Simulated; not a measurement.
in.yaml

```yaml
crystal:
  periodic: [false, false, false]
  atoms:
    - {symbol: Si, position_ang: [0.000000, 0.362723, 1.080458]}
    - {symbol: Mg, position_ang: [0.000000, -0.497313, -1.304995]}
    - {symbol: H, position_ang: [0.000000, 1.884973, 1.361877]}
basis:
  gaussian: {orbitals: def2-mTZVP}
magnetization: {spin_polarized: false, initial_magnetization: 1}
correlation: {method: fic_mrcisd_q, electrons: outside_noble_gas, active_space: {window: {electrons: 5, orbitals: 4}}}
scf: {lower_state_search: off}
```

```sh
$ dft run in.yaml --threads 1 --pin off --events-out ev --progress --plain --max-ram 2393MiB
```

Output:

```
these checks for a lower state are left out or cut short: stability, starts, cluster_reference, orbital_swaps, neighbouring_geometries, increment
364 factors; integrals over basis functions are off by at most 7.5e-4 eV
mean field evaluation 1: about -13306.4482 eV, gradient 7.7e0 eV
mean field evaluation 2: about -13306.4491 eV, gradient 7.7e0 eV
mean field evaluation 4: about -13306.9511 eV, gradient 1.0e0 eV
mean field evaluation 8: about -13306.9677 eV, gradient 7.7e-4 eV
mean field -13306.96768778 eV, -489.0220427393 hartree, gradient 2.4e-6 eV, S^2 0.750000; 0 other end points of the search recorded, 0 dependent functions left out
reference -13306.96768778 eV, -489.0220427393 hartree; 14, 13 occupied and 25, 26 virtual orbitals, 364 factors
state -13307.80631144 eV, -489.0528615903 hartree
contracted CI cycle   1: correlation 0.00000000 eV, 0.0000000000 hartree, residual 1.01e1 eV
contracted CI cycle   2: correlation -2.21505401 eV, -0.0814017336 hartree, residual 2.14e0 eV
contracted CI cycle   3: correlation -2.33633607 eV, -0.0858587668 hartree, residual 5.74e-1 eV
contracted CI cycle   4: correlation -2.34553436 eV, -0.0861967977 hartree, residual 1.94e-1 eV
contracted CI cycle   5: correlation -2.34649309 eV, -0.0862320307 hartree, residual 6.47e-2 eV
contracted CI cycle   6: correlation -2.34659999 eV, -0.0862359589 hartree, residual 2.36e-2 eV
contracted CI cycle   7: correlation -2.34661351 eV, -0.0862364559 hartree, residual 8.34e-3 eV
contracted CI cycle   8: correlation -2.34661540 eV, -0.0862365252 hartree, residual 3.35e-3 eV
contracted CI cycle   9: correlation -2.34661570 eV, -0.0862365363 hartree, residual 1.22e-3 eV
state -13307.80631144 eV, -489.0528615903 hartree; corrected -13310.32503517 eV, -489.1454229802 hartree
Total energy: -13310.32503517 eV, -489.1454229802 hartree
Checks for a lower state left out: stability, starts, cluster_reference, orbital_swaps, neighbouring_geometries, increment
```

Natural occupations: 1.9980 1.7008 1.0000 0.3012.

Ran on 1 thread of Intel Xeon, shared host: 0.75 s wall, 0.1 GiB peak host memory.
